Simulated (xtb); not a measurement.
N2O, triplet, at a GFN2-xTB geometry of the parent state (a higher spin typed on purpose: for a closed-shell molecule this is an excited state); GFN1-xTB (xtb).

The xtb input:
```
$ xtb mol.xyz --gfn 1 --chrg 0 --uhf 2 --json

# file mol.xyz
3

N     -0.00000000    -0.00000000    -1.17224503
N     -0.00000000    -0.00000000    -0.06654726
O      0.00000000     0.00000000     1.08394325
```

The log (banner, timings and long lists left out):

```
   ID    Z sym.   atoms
    1    7 N      1, 2
    2    8 O      3

           -------------------------------------------------
          |                Calculation Setup                |
           -------------------------------------------------

           -------------------------------------------------
          |                 G F N 1 - x T B                 |
           -------------------------------------------------

          ...................................................
          :                      SETUP                      :
          :.................................................:
          :  # basis functions                  12          :
          :  # atomic orbitals                  12          :
          :  # shells                            6          :
          :  # electrons                        16          :
          :  # halogen bonds                     0          :
          :  max. iterations                   250          :
          :  Hamiltonian                  GFN1-xTB          :
          :  restarted?                      false          :
          :  GBSA solvation                  false          :
          :  PC potential                    false          :
          :  electronic temp.          300.0000000     K    :
          :  accuracy                    1.0000000          :
          :  -> integral cutoff          0.2500000E+02      :
          :  -> integral neglect         0.1000000E-07      :
          :  -> SCF convergence          0.1000000E-05 Eh   :
          :  -> wf. convergence          0.2000000E-04 e    :
          :  Broyden damping             0.4000000          :
          :  net charge                          0          :
          :  unpaired electrons                  2          :
          ...................................................

 iter      E             dE          RMSdq      gap      omega  full diag
   1    -10.8035426 -0.108035E+02  0.802E+00    0.00       0.0  T
   2    -10.8506611 -0.471185E-01  0.429E+00    0.00       1.0  T
   3    -10.8521047 -0.144365E-02  0.213E+00    0.00       1.0  T
   4    -10.8537035 -0.159874E-02  0.527E-01    0.00       1.0  T
   5    -10.8541057 -0.402229E-03  0.139E-02    0.00       4.1  T
   6    -10.8541064 -0.732978E-06  0.846E-04    0.00      68.2  T
   7    -10.8541064 -0.810838E-09  0.142E-04    0.00     406.2  T
   8    -10.8541064 -0.485656E-10  0.519E-07    0.00  100000.0  T

[...]
         :: total energy             -10.742559835494 Eh    ::
[...]

    * Orbital Energies and Occupations

         #    Occupation            Energy/Eh            Energy/eV
      -------------------------------------------------------------
         1        2.0000           -0.9372374             -25.5035
         2        2.0000           -0.8652125             -23.5436
         3        2.0000           -0.7154402             -19.4681
         4        2.0000           -0.6907860             -18.7972
         5        2.0000           -0.6907860             -18.7972
         6        2.0000           -0.5922152             -16.1150
         7        1.5000           -0.5273687             -14.3504
         8        1.5000           -0.5273687             -14.3504
         9        0.5000           -0.2707098              -7.3664 (HOMO)
        10        0.5000           -0.2707098              -7.3664 (LUMO)
        11                          0.3542387               9.6393
        12                          1.2570888              34.2071
      -------------------------------------------------------------
                  HL-Gap            0.0000000 Eh            0.0000 eV
             Fermi-level           -0.3990393 Eh          -10.8584 eV

  Mulliken/CM5 charges         n(s)   n(p)   n(d)
     1N    -0.17835 -0.18203   1.630  3.549  0.000
     2N     0.45428  0.39760   1.220  3.326  0.000
     3O    -0.27593 -0.21557   1.724  4.552  0.000

Wiberg/Mayer (AO) data.
largest (>0.10) Wiberg bond orders for each atom

 ---------------------------------------------------------------------------
     #   Z sym  total        # sym  WBO       # sym  WBO       # sym  WBO
 ---------------------------------------------------------------------------
     1   7 N    1.612 --     2 N    1.527
     2   7 N    3.061 --     3 O    1.534     1 N    1.527
     3   8 O    1.619 --     2 N    1.534
 ---------------------------------------------------------------------------

Topologies differ in total number of bonds
Writing topology from bond orders to xtbtopo.mol

 dipole moment from electron density (au)
     X       Y       Z
   0.0000   0.0000   0.0240  total (Debye):    0.061

           -------------------------------------------------
          | TOTAL ENERGY              -10.742559835494 Eh   |
          | GRADIENT NORM               0.356310922899 Eh/α |
          | HOMO-LUMO GAP               0.000000000000 eV   |
           -------------------------------------------------

normal termination of xtb
```
